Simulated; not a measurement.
Results of G0W0@PBEsol (hard PAW, contour deformation) for 1T (CdI2-type) SnS2.

The same calculation (at the measured cell, 22.611 Å³/atom) with different numerical settings; throughout: k mesh 3×3×2:

```csv
run,response cutoff (eV),empty bands,quasiparticle gap on the mesh (eV),quasiparticle gap at Γ (eV),rough time
1,100,283,2.577,2.632,40 core-s
2,150,520,2.605,2.640,2 core-min
3,200,800,2.614,2.640,6 core-min
4,250,1119,2.618,2.640,20 core-min
5,300,1470,2.623,2.642,30 core-min
```

In the column quasiparticle gap on the mesh (eV) the first row differs from the last by -0.046 and the next to last by -0.005.

The last row is no converged limit: other settings stay fixed. The coarse k mesh also misses the zone-boundary point L, where bulk SnS2 has its conduction band minimum, so the gap on the mesh is larger than the true indirect gap.

Spin–orbit coupling is not included.

Note: filled d or f shells below the valence bands can shift G0W0 gaps through exchange with them, which wasn't tested here.
